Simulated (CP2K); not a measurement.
# C3H8S (1-propanethiol): GFN1-xTB

Aim: the energy change on altering one bond length of C3H8S (1-propanethiol) at GFN1-xTB, from 2 runs. 

The calculation is run with CP2K 2026.2.

6 further runs of the same task are left out: 3 that didn't finish, 3 set aside as unsound or not needed.

## (1) The system as given

C3H8S: 12 atoms, total charge 0, spin state singlet. As SMILES, `CCCS`. The coordinates come from a PBE0-D4/def2-TZVP relaxation. This is one conformer, not always the lowest.

Bond lengths: C1–C2 1.517 Å, C2–C3 1.519 Å, C3–S4 1.814 Å, C1–H5 1.094 Å, C1–H6 1.092 Å, C1–H7 1.092 Å, C2–H8 1.097 Å, C2–H9 1.094 Å, C3–H10 1.092 Å, C3–H11 1.093 Å, S4–H12 1.342 Å. Some angles: C1–C2–C3 113.9°, C2–C3–S4 115.3°, C1–C2–H8 109.5°, C1–C2–H9 109.9°, C3–C2–H8 107.6°, C3–C2–H9 109.0°, C2–C1–H5 111.2°, C2–C1–H6 111.2°, C2–C1–H7 111.1°, C2–C3–H10 110.3°.

## (2) The energy at GFN1-xTB

calc.inp reads:

```
&FORCE_EVAL
  METHOD QUICKSTEP
  &DFT
    CHARGE 0
    MULTIPLICITY 1
    ! Quickstep
    &QS
      METHOD XTB
      EPS_DEFAULT 1.0E-10
      &XTB
        GFN_TYPE TBLITE
        &TBLITE
          METHOD GFN1
        &END TBLITE
        CHECK_ATOMIC_CHARGES F
      &END XTB
    &END QS
    ! isolated system
    &POISSON
      PERIODIC NONE
      POISSON_SOLVER ANALYTIC
    &END POISSON
    &SCF
      SCF_GUESS ATOMIC
      EPS_SCF 1.0E-07
      MAX_SCF 150
      ADDED_MOS 8
      &DIAGONALIZATION
        ALGORITHM STANDARD
      &END DIAGONALIZATION
      &MIXING
        METHOD DIRECT_P_MIXING
        ALPHA 0.4
      &END MIXING
      &SMEAR ON
        METHOD FERMI_DIRAC
        ELECTRONIC_TEMPERATURE [K] 300
      &END SMEAR
    &END SCF
    ! extra output
    &PRINT
      &MOMENTS
        PERIODIC F
        REFERENCE COM
        MAX_MOMENT 1
      &END MOMENTS
      &MO ON
        ENERGIES T
        OCCUPATION_NUMBERS T
        NDIGITS 6
        &EACH
          QS_SCF 0
        &END EACH
        ADD_LAST NUMERIC
      &END MO
      &HIRSHFELD OFF
      &END HIRSHFELD
    &END PRINT
  &END DFT
  &SUBSYS
    &CELL
      ABC [angstrom] 20.2 20 18.8
      PERIODIC NONE
    &END CELL
    &COORD
      C     -1.283300    -0.379200    -0.272800
      C      0.045200    -0.724800     0.373600
      C      1.180600     0.206600    -0.015700
      S      1.010700     1.918500     0.559900
      H     -1.199600    -0.359800    -1.363700
      H     -1.640700     0.599300     0.056300
      H     -2.049500    -1.112000    -0.012100
      H      0.337600    -1.742000     0.086700
      H     -0.058900    -0.723300     1.462800
      H      2.117600    -0.129200     0.434600
      H      1.332400     0.212800    -1.097800
      H      0.025600     2.287900    -0.272500
    &END COORD
    &TOPOLOGY
      &CENTER_COORDINATES
      &END CENTER_COORDINATES
    &END TOPOLOGY
  &END SUBSYS
&END FORCE_EVAL
&GLOBAL
  PROJECT_NAME calc
  RUN_TYPE ENERGY
  PRINT_LEVEL MEDIUM
&END GLOBAL
```

Run with:

```bash
$ OMP_NUM_THREADS=1 cp2k.psmp calc.inp > calc.out
```

The log of the run:

```text
CP2K| version string:                                       CP2K version 2026.2
[...]
 GLOBAL| Method name                                                        CP2K
[...]
 GLOBAL| Run type                                                         ENERGY
[...]
                             - Atoms:                                         12
[...]
                             - Spherical basis functions:                     37
[...]
 Number of electrons:                                                         26
[...]
  *** SCF run converged in    12 steps ***
[...]
  Fermi energy:                                                -0.20481870360536
[...]
 TB_DIPOLE| Moment [Debye]         -0.46031388      -0.54993713      -0.64447108
 TB_DIPOLE| Derivative [a.u.]       0.00000000       0.00000000       0.00000000
[...]
 ENERGY| Total FORCE_EVAL ( QS ) energy [hartree]            -14.356020415756547
[...]
```

Run time: 0.28 s. Hardware: 1 thread of Arm Neoverse V1, shared host.

## (3) The distorted shape, same level

gas.inp reads:

```
&GLOBAL
  PROJECT_NAME gas
  RUN_TYPE ENERGY
  PRINT_LEVEL MEDIUM
&END

&FORCE_EVAL
  METHOD QUICKSTEP
  &DFT
    CHARGE 0
    MULTIPLICITY 1
    &QS
      METHOD XTB
      EPS_DEFAULT 1.0E-10
      &XTB
        GFN_TYPE TBLITE
        &TBLITE
          METHOD GFN1
        &END
        CHECK_ATOMIC_CHARGES F
      &END
    &END
    &POISSON
      PERIODIC NONE
      POISSON_SOLVER ANALYTIC
    &END
    &SCF
      SCF_GUESS ATOMIC
      EPS_SCF 1.0E-07
      MAX_SCF 150
      ADDED_MOS 8
      &DIAGONALIZATION
        ALGORITHM STANDARD
      &END
      &MIXING
        METHOD DIRECT_P_MIXING
        ALPHA 0.4
      &END
      &SMEAR ON
        METHOD FERMI_DIRAC
        ELECTRONIC_TEMPERATURE [K] 300
      &END
    &END
    &PRINT
      &MOMENTS
        PERIODIC F
        REFERENCE COM
        MAX_MOMENT 1
      &END
      &MO ON
        ENERGIES T
        OCCUPATION_NUMBERS T
        NDIGITS 6
        &EACH
          QS_SCF 0
        &END
        ADD_LAST NUMERIC
      &END
      &HIRSHFELD OFF
      &END
    &END
  &END
  &SUBSYS
    &CELL
      ABC [angstrom] 20.2 20 19.4
      PERIODIC NONE
    &END
    &COORD
      C     -1.325149    -0.388900     0.272633
      C      0.003351    -0.734500     0.919033
      C      1.138751     0.196900     0.529733
      S      0.968851     1.908800     1.105333
      H     -1.199600    -0.359800    -1.363700
      H     -1.682549     0.589600     0.601733
      H     -2.091349    -1.121700     0.533333
      H      0.295751    -1.751700     0.632133
      H     -0.100749    -0.733000     2.008233
      H      2.075751    -0.138900     0.980033
      H      1.290551     0.203100    -0.552367
      H     -0.016249     2.278200     0.272933
    &END
    &TOPOLOGY
      &CENTER_COORDINATES
      &END
    &END
  &END
&END
```

Run with:

```bash
$ OMP_NUM_THREADS=1 cp2k.psmp -i gas.inp -o gas.out
```

The log of the run:

```text
CP2K| version string:                                       CP2K version 2026.2
[...]
 GLOBAL| Method name                                                        CP2K
[...]
 GLOBAL| Run type                                                         ENERGY
[...]
                             - Atoms:                                         12
[...]
                             - Spherical basis functions:                     37
[...]
 Number of electrons:                                                         26
[...]
  *** SCF run converged in    11 steps ***
[...]
  Fermi energy:                                                -0.26135510122936
[...]
 TB_DIPOLE| Moment [Debye]         -0.35422647      -0.55669735      -0.24490359
 TB_DIPOLE| Derivative [a.u.]       0.00000000       0.00000000       0.00000000
[...]
 ENERGY| Total FORCE_EVAL ( QS ) energy [hartree]            -14.281390928427827
[...]
```

It took 0.28 s on 1 thread of Arm Neoverse V1, shared host.

## (4) Outcome

At GFN1-xTB:

| quantity | value |
| --- | --- |
| first shape: total energy | -14.35602 Eh |
| first shape: dipole moment (from atomic charges alone) | 0.96 D |
| first shape: HOMO energy | -10.71 eV |
| first shape: LUMO energy | -4.68 eV |
| first shape: HOMO–LUMO gap | 6.03 eV |
| distorted shape: total energy | -14.28139 Eh |
| distorted shape: dipole moment (from atomic charges alone) | 0.70 D |
| distorted shape: HOMO energy | -10.75 eV |
| distorted shape: LUMO energy | -6.22 eV |
| distorted shape: HOMO–LUMO gap | 4.53 eV |
| energy change with the C1–H5 bond stretched from 1.094 to 1.641 Å | 2.031 eV |

One bond (distorted shape) is far stretched, which a spin-restricted single reference describes badly. With the C1–H5 bond stretched from 1.094 to 1.641 Å the energy rises by 2.03 eV (196 kJ/mol). The first shape isn't relaxed at this level, so the change isn't measured from a minimum. A restricted reference can't describe the breaking bond well at this length. The dipole (first shape) comes from point charges on the atoms alone, without atomic dipoles, so it is partial. The dipole (distorted shape) comes from point charges on the atoms alone, without atomic dipoles, so it is partial.
